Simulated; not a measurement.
Spectroscopic constants of Li2, closed-shell singlet (the spin of the measured ground state).

D_e counts from the fitted minimum to each atom's lowest state at the same level, without counterpoise. The singlet is restricted.

Correlated levels freeze the inner cores; with def2 sets outer-core shells near the valence are correlated too. CBS: X⁻³ extrapolation of the correlation energy, Hartree–Fock from the larger set.

Codes used: unnamed code (Gaussian basis) for Hartree–Fock, density functionals and correlated methods. Each number belongs to the level named beside it.

| level | bond energy D_e (kcal/mol) |
|---|---|
| SVWN5/def2-TZVPP | 23.39 |
| PBE/def2-TZVPP | 19.79 |
| B97M-V/def2-TZVPP | (withheld) |
| PBE0/def2-TZVPP | (withheld) |
| CCSD/def2-TZVPP | 22.16 |
| CCSD(T)/aug-cc-pVTZ | 23.79 |
| CCSD(T)/def2-TZVPP | 22.38 |
| CCSD(T)/def2-QZVPP | 24.09 |
| CCSD(T)/CBS(aug-cc-pVQZ, aug-cc-pV5Z) | 24.08 |

Question: Complete the blanks.

Answer: 
- B97M-V/def2-TZVPP, bond energy D_e (kcal/mol): 21.18
- PBE0/def2-TZVPP, bond energy D_e (kcal/mol): 19.05

Doubts at one or more of the structures used: a restricted determinant that unrestricted orbitals would lower (CCSD/def2-TZVPP, CCSD(T)/aug-cc-pVTZ, CCSD(T)/def2-TZVPP, CCSD(T)/def2-QZVPP, CCSD(T)/CBS(aug-cc-pVQZ, aug-cc-pV5Z)).

The program is a code for electronic structure.
